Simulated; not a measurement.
in.yaml

```yaml
crystal:
  periodic: [false, false, false]
  atoms:
    - {symbol: B, position_ang: [0.000000, 0.000000, 0.000000]}
    - {symbol: H, position_ang: [-0.015583, 0.861426, 0.849833]}
    - {symbol: H, position_ang: [-0.021323, -0.849967, 0.861171]}
    - {symbol: H, position_ang: [0.021323, 0.849967, -0.861171]}
    - {symbol: H, position_ang: [0.015583, -0.861426, -0.849833]}
basis:
  gaussian: {orbitals: cc-pVDZ}
total_charge: 1
magnetization: {spin_polarized: false, initial_magnetization: 6}
hamiltonian: {pseudopotentials: {relativity: none}}
correlation: {active_space: {window: {electrons: 2, orbitals: 7}}}
accuracy: high
```

```sh
$ dft run in.yaml --threads 1 --pin off --events-out ev --progress --plain --max-ram 2393MiB
```

Task: One thing in this input was set wrong on purpose, beside settings that are merely unusual. What is the gravest fault, and what does the program do?

Result: Far too many unpaired electrons. How the run ends: stopped by an error.
```
740 factors; integrals over basis functions are off by at most 3.1e-9 eV
mean field evaluation 1: about -698.1656 eV, gradient 1.2e1 eV
mean field evaluation 2: about -698.1710 eV, gradient 1.2e1 eV
mean field evaluation 4: about -699.6471 eV, gradient 7.9e-1 eV
mean field evaluation 8: about -699.6581 eV, gradient 4.7e-4 eV
mean field -699.65813940 eV, -25.7119623778 hartree, gradient 1.3e-8 eV, S^2 12.000000; 0 other end points of the search recorded, 0 dependent functions left out
reference -699.65813940 eV, -25.7119623778 hartree; 7, 1 occupied and 27, 33 virtual orbitals, 740 factors
Error: 2 electrons in 7 orbitals form no window around the highest filled level of the reference
```

Timing: the run behind this (5 atoms in its input) lasted 0.43 s of wall time on one thread of AMD EPYC. The host was shared with other jobs. The program was a development build.
